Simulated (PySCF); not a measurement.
Method: PySCF 2.14.0 with TPSSh-D3(BJ)/def2-TZVP // BP86-D3(BJ)/def2-SVP. Gas-phase values, no solvent. 

Reference species (SMILES): `[S+]#[C-]` (neutral, multiplicity 1).

```
Quantity          Value
-------------  --------
HOMO           -8.19 eV
HOMO–LUMO gap   5.27 eV
```

Changed species: `c1ccncc1` (free ligand pyridine; the reference has free ligand CS).

Question: Give the shifts of the HOMO and HOMO–LUMO gap.

Answer: the HOMO goes up by 1.57 eV, to -6.62 eV; the HOMO–LUMO gap rises by 0.03 eV, to 5.30 eV.
